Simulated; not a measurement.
Input file:

```yaml
crystal:
  periodic: [false, false, false]
  atoms:
    - {symbol: Al, position_ang: [0.000000, 0.150490, 1.912149]}
    - {symbol: C, position_ang: [0.000000, -1.063396, 0.551563]}
    - {symbol: Ga, position_ang: [0.000000, 0.112553, -0.883090]}
    - {symbol: H, position_ang: [0.000000, 0.857376, 3.327915]}
basis:
  gaussian: {orbitals: def2-SVPD}
total_charge: 1
magnetization: {spin_polarized: false}
hamiltonian: {xc: {name: PBE0}, pseudopotentials: {relativity: scalar}}
correlation: {method: ccsd_t, electrons: outside_noble_gas}
accuracy: high
```

```sh
$ dft run in.yaml --threads 1 --pin off --events-out ev --progress --plain --max-ram 2393MiB
```

The program prints:

```
1658 factors; integrals over basis functions are off by at most 4.7e-9 eV
mean field evaluation 1: about -60385.4950 eV, gradient 9.9e1 eV
mean field evaluation 2: about -60385.5815 eV, gradient 9.9e1 eV
mean field evaluation 4: about -60408.3490 eV, gradient 3.8e1 eV
mean field evaluation 8: about -60415.9389 eV, gradient 2.0e0 eV
mean field evaluation 16: about -60415.9817 eV, gradient 2.6e-3 eV
mean field evaluation 32: about -60414.9183 eV, gradient 9.6e0 eV
mean field evaluation 64: about -60399.0421 eV, gradient 1.8e1 eV
mean field -60415.98167602 eV, -2220.2463751704 hartree, gradient 1.1e-8 eV, S^2 0.000000; 3 other end points of the search recorded, 0 dependent functions left out; unrestricted orbitals would lower it
mean field evaluation 96: about -60364.2433 eV, gradient 4.4e-1 eV
unrestricted determinant -60364.26311075 eV, -2218.3457529530 hartree, S^2 1.1378
20 core orbitals not correlated: weight in the atoms' cores, before any rotation towards them, 0.993 or more for the frozen orbitals, at most 0.004 for the correlated occupied ones
reference -60362.50721900 eV, -2218.2812251212 hartree; 5, 5 occupied and 65, 65 virtual orbitals, 1658 factors
second order -7.08820105 eV of doubles, -0.24012154 eV of singles
cycle   1  -6.81605707 eV  change    5.1e-1 eV  update   1.5e-1
cycle   2  -7.26351656 eV  change   -4.5e-1 eV  update   5.9e-2
...
cycle  22  -7.39206930 eV  change   -1.1e-8 eV  update   5.4e-8
cycle  23  -7.39206792 eV  change    1.4e-6 eV  update   3.2e-7
cycle  24  -7.39206810 eV  change   -1.8e-7 eV  update   1.4e-7
cycle  25  -7.39206781 eV  change    2.9e-7 eV  update   7.1e-8
cycle  26  -7.39206777 eV  change    4.5e-8 eV  update   3.2e-8
cycle  27  -7.39206775 eV  change    1.1e-8 eV  update   1.6e-8
cycle  28  -7.39206775 eV  change    1.7e-9 eV  update   8.0e-9
cycle  29  -7.39206776 eV  change   -5.7e-9 eV  update   3.9e-9
cycle  30  -7.39206776 eV  change   8.0e-11 eV  update   1.4e-9
cycle  31  -7.39206776 eV  change  -9.7e-10 eV  update  6.3e-10
perturbative correction -0.54038103 eV, -0.0198586364 hartree
Total energy: -60370.43966778 eV, -2218.5727372373 hartree
Relativity: scalar
```

Ran on 1 thread of Arm Neoverse V1, shared host: 22 s wall, 0.36 GiB peak host memory.
